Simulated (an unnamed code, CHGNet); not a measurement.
Lattice constant a (Å) of 24 elemental metals, computed with the machine-learned potential CHGNet-r²SCAN (trained on r²SCAN data) and with PBE (unnamed code, plane waves, PAW). The set holds measured phases with no doubt noted on the run or the magnetic state but for the caveats below. 19 more of the class have both values but aren't in it, for one of these reasons: built or high-temperature cells, doubts on the run or the magnetic state, unlike cells, values of zero, layered or molecular crystals, cells that aren't cubic. Solids without a value at one level (not run, failed, or a magnetic order lost), or held back for tests, aren't counted.

All rows, in order of the shift (worked out from unrounded values):

```tsv
solid	CHGNet-r²SCAN	PBE	shift (%)
bcc Cs	6.461	6.162	-4.64
bcc Na	4.260	4.197	-1.48
bcc Fe	2.868	2.831	-1.31
bcc Ba	5.086	5.021	-1.27
fcc Sr	6.090	6.030	-0.99
fcc Ca	5.582	5.526	-0.99
bcc K	5.307	5.284	-0.45
bcc Nb	3.320	3.310	-0.31
bcc Ta	3.321	3.319	-0.06
bcc Mo	3.154	3.161	+0.20
bcc Rb	5.653	5.670	+0.30
bcc W	3.171	3.184	+0.40
fcc Ir	3.853	3.871	+0.45
fcc Au	4.136	4.158	+0.54
bcc V	2.979	2.997	+0.60
bcc Li	3.413	3.435	+0.62
fcc Rh	3.806	3.830	+0.63
fcc Pt	3.945	3.970	+0.64
fcc Pd	3.916	3.943	+0.69
fcc Ag	4.110	4.147	+0.91
fcc Pb	4.988	5.040	+1.06
fcc Ni	3.480	3.519	+1.12
fcc Al	3.986	4.040	+1.36
fcc Cu	3.578	3.629	+1.44
```

The shift from CHGNet-r²SCAN to PBE has a median of +0.42 %, and eight in ten lie between -1.30 % and +1.10 %; PBE is the larger in 15 of 24.

The unnamed code's runs of these crystals have no spin polarisation, but for bcc Fe, fcc Ni.

Density-functional runs with spin start from parallel moments for bcc Fe, parallel moments for fcc Ni.

Spin–orbit coupling is left out, also for the solids with elements from indium on (bcc Ta, fcc Pt, bcc Ba, bcc W, fcc Ir, bcc Cs, fcc Pb, fcc Au); its size isn't shown.

The unnamed code's density-functional and Hartree–Fock values are scalar-relativistic unless marked +SOC, with PAW data made under PBE.
